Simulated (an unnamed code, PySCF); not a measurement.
Species: C$_{3}$H$_{7}$F (charge 0, singlet). 
Geometry from a B3LYP-D3(BJ)/def2-TZVP (unnamed code) optimisation:
```xyz
11

C      1.5972     0.1985     0.1045
C      0.4634    -0.7788    -0.1922
C     -0.8764    -0.3178     0.3362
F     -1.2573     0.8787    -0.2853
H      1.3939     1.1739    -0.3382
H      1.7230     0.3383     1.1809
H      2.5435    -0.1649    -0.2985
H      0.3757    -0.9435    -1.2696
H      0.6749    -1.7544     0.2580
H     -0.8372    -0.1203     1.4111
H     -1.6624    -1.0486     0.1336
```

PBE beside other levels, property by property. Valence correlation only, unless marked. UHF or UKS for open shells. Spin-orbit coupling is left out. Non-relativistic. CBS(X,Y): correlation extrapolated as X^-3; Hartree-Fock from the larger set. The bracket is a focal-point correction in the basis named. Rows marked 298 K are enthalpies with B3LYP-D3(BJ) harmonic zero-point and thermal terms from PySCF. Enthalpies of formation rest on the atoms' values in the G2/97 table (older ones for B and Si), with no core term in the frozen-core levels. The coupled-cluster column (unnamed code) is a level with limits of its own: (a) RI-MP2/CBS(aug-cc-pVTZ,aug-cc-pVQZ)+[CCSD(T)-MP2]/aug-cc-pVTZ; (b) RI-MP2/CBS(cc-pVTZ,cc-pVQZ)+[CCSD(T)-MP2]/cc-pVTZ.

```json
[
 {"property": "C-F bond dissociation enthalpy, 298 K, to [CH2]CC + F atom (kcal/mol)", "r2SCAN/def2-TZVPD (unnamed code)": "109.4", "HSE06/def2-TZVPD (unnamed code)": "110.5", "wB97M-V/def2-TZVPD (unnamed code)": "114.2", "coupled cluster": "114.7 (b)", "measured": "-"},
 {"property": "enthalpy of formation at 298 K by atomisation (kcal/mol)", "r2SCAN/def2-TZVPD (unnamed code)": "-69.1", "HSE06/def2-TZVPD (unnamed code)": "-71.2", "wB97M-V/def2-TZVPD (unnamed code)": "-70.3", "coupled cluster": "-70.1 (a)", "measured": "-68.3"},
 {"property": "C-H bond dissociation enthalpy, 298 K, to [CH2]CCF + H atom (kcal/mol)", "r2SCAN/def2-TZVPD (unnamed code)": "95.9", "HSE06/def2-TZVPD (unnamed code)": "97.5", "wB97M-V/def2-TZVPD (unnamed code)": "101.3", "coupled cluster": "102.3 (b)", "measured": "-"},
 {"property": "C-C bond dissociation enthalpy, 298 K, to [CH2]C + [CH2]F (kcal/mol)", "r2SCAN/def2-TZVPD (unnamed code)": "82.1", "HSE06/def2-TZVPD (unnamed code)": "86.7", "wB97M-V/def2-TZVPD (unnamed code)": "91.4", "coupled cluster": "92.5 (b)", "measured": "-"}
]
```

Measured values: CRC Handbook, as tabulated in the package chemicals; they hold spin-orbit effects, and any other conformers, which all levels lack, and core correlation, which the frozen-core levels lack. This is an older compilation, not checked against later work.

Problem. What does PBE/def2-TZVPD (unnamed code) give for each property, and on which side of the measured value, or else of coupled cluster, does it fall?

Solution. 
- C-F bond dissociation enthalpy, 298 K, to [CH2]CC + F atom: PBE lies 1.8 kcal/mol above coupled cluster; PBE gives 116.5 kcal/mol.
- enthalpy of formation at 298 K by atomisation: PBE lies 15.6 kcal/mol below the measured value; PBE gives -83.9 kcal/mol.
- C-H bond dissociation enthalpy, 298 K, to [CH2]CCF + H atom: PBE lies 4.8 kcal/mol below coupled cluster; PBE gives 97.5 kcal/mol.
- C-C bond dissociation enthalpy, 298 K, to [CH2]C + [CH2]F: PBE lies 5.8 kcal/mol below coupled cluster; PBE gives 86.7 kcal/mol.
